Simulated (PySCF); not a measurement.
Structure problem from calculated spectra and properties.

Formula: C4H5ClO.

| Quantity | Value |
| --- | --- |
| XPS | Cl2p3/2 206.2, C1s 291.3 (×2), C1s 292.7, C1s 293.8, O1s 538.3, Cl1s 2828.8 eV [ΔSCF SCAN, pcX-2 on the ionised atom, pcseg-1 elsewhere, spin-free X2C, 2p3/2 from a spin–orbit splitting computed afterwards within the 2p shell] |
| UV, strongest line | among the 8 lowest singlet transitions: S4 at 7.23 eV (172 nm, f = 0.018) [TDDFT CAM-B3LYP/def2-SVPD] |
| Dipole | 1.89 D [CAM-B3LYP/def2-SVPD] |
| Polarisability | 61.1 au [CAM-B3LYP/def2-SVPD] |
| UV, first state | lowest singlet excitation: 4.28 eV (290 nm, f = 0.000) [TDDFT CAM-B3LYP/def2-SVPD] |
| Rotational structure | rotational constants A, B, C: 9.107, 1.605, 1.484 GHz [GFN2-xTB] |
| Triplet | lowest triplet excitation (Tamm–Dancoff): 3.75 eV [TDA CAM-B3LYP/def2-SVPD] |

Gas-phase values; electronic properties from PySCF, density fitting. Levels stand in brackets. Geometry: GFN2-xTB; no solvent, vibrations or thermal averaging.

Question: Give a SMILES that accounts for the data.

Answer: Numbering: `[O:1]=[C:2]1[CH2:3][CH:4]([Cl:5])[CH2:6]1`. Its formula, C4H5ClO, gives 2 degrees of unsaturation: 1 ring and 1 π bond in the structure found. The core levels belong to: Cl2p3/2 206.2 eV, alkyl chlorine [Cl5]; C1s 291.3 eV, sp3 carbon next to a carbonyl [C3/C6]; C1s 292.7 eV, sp3 C–Cl carbon [C4]; C1s 293.8 eV, ketone carbonyl carbon [C2]; O1s 538.3 eV, ketone oxygen [O1]; Cl1s 2828.8 eV, alkyl chlorine [Cl5]. The hole state at 293.8 eV has ⟨S²⟩ = 0.84 against 0.75, so that value is less sure. The optimised geometry has point group Cs and is an asymmetric top. Structure: `O=C1CC(Cl)C1`. Computed isomers that give other values at the same levels: `O=C(Cl)C1CC1` (rotational constant A: 4.468 GHz; this holds for the one conformer computed); `CC(=O)/C=C/Cl` (smallest rotational constant: 1.082 GHz; this holds for the one conformer computed); `C=CCC(=O)Cl` (rotational constant A: 7.405 GHz; this holds for the one conformer computed). The assignments are read from this structure; whether some other isomer fits the data as well wasn't checked.

Time and hardware: 5 timed runs behind this (inputs of 11 atoms) took 11 to 44 s of wall time each (median 25 s), on one thread of Arm Neoverse N1 or Arm Neoverse V1 (where recorded). For example: TDDFT CAM-B3LYP/def2-SVPD, 22 s; TDDFT B3LYP/def2-SVPD (2 runs), 25 to 40 s each. The times give a sense of scale, and aren't a controlled comparison. Some hosts were shared, so the times are rough.
